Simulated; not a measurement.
## One elementary step

Start structure (C$_{2}$H$_{6}$O$_{3}$, singlet), relaxed at PBE0-D4/def2-TZVP:

| atom | x (Å) | y (Å) | z (Å) |
| --- | --- | --- | --- |
| H1 | -0.4111 | -1.0474 | -0.2972 |
| O2 | 0.1471 | -1.8608 | -0.4500 |
| C3 | 1.3067 | -1.4680 | -0.9289 |
| H4 | 1.9708 | -2.3230 | -1.1178 |
| O5 | 1.6319 | -0.3246 | -1.1443 |
| H6 | 0.0553 | 0.7559 | -0.6471 |
| O7 | -0.8243 | 0.5952 | -0.2653 |
| C8 | -0.9340 | 1.2840 | 0.9658 |
| H9 | -0.8984 | 2.3672 | 0.8168 |
| H10 | -1.8999 | 1.0261 | 1.3997 |
| H11 | -0.1443 | 0.9955 | 1.6681 |

The step: CH₂O₂ ([O][CH][OH]) + CH₄O ([CH3][OH]) → CH₂O₂ ([O][CH][OH]) + CH₄O ([CH3][OH]); bonds formed: H1–O7, O5–H6; bonds broken: H1–O2, H6–O7. Computed with an electronic-structure code (basis: def2-TZVPP and def2-QZVPP); correlated methods freeze the cores. Extrapolation: Hartree–Fock as exp(−7.88 √X), correlation as X^−2.97. Energies below are by CCSD(T) at an estimated basis limit (MP2 extrapolated from triple and quadruple zeta, plus CCSD(T) − MP2 in triple zeta).

Problem. What are the electronic barrier and the energy of the step, from the start structure to the end structure? (To be estimated.)

Solution. Computed: Barrier 55.8 kJ/mol; step energy 0.0 kJ/mol (both ends alike: a degenerate step); reverse barrier, their difference, 55.8 kJ/mol. Barrier and step energy count from the start structure, the reverse barrier from the end structure.

The saddle point: One imaginary mode of 1181i cm⁻¹.
```csv
pair,start (Å),saddle (Å),end (Å)
H1–O7,1.69,1.13,0.97
O5–H6,1.97,1.32,1.00
H1–O2,1.00,1.32,1.97
H6–O7,0.97,1.13,1.69
```

Zero-point energy (harmonic, PBE0-D4): ZPE is 232.2 kJ/mol at the start and 219.6 kJ/mol at the saddle, so the barrier goes from 55.8 to 43.2 kJ/mol.

No T1 diagnostic of these runs exceeds 0.016.

Labels in which every atom is bracketed show which atoms are joined, not bond orders.

For scale, one of the runs: CCSD(T)/def2-TZVPP, 239 basis functions, launched by `dft run in.yaml --threads 4 --pin off --events-out ev --progress --plain --max-ram 9574MiB`. The run took 2.4 min on 4 CPU threads of a Oxide Virtual Turin-like (shared host), with 5 GiB of host memory at its peak.
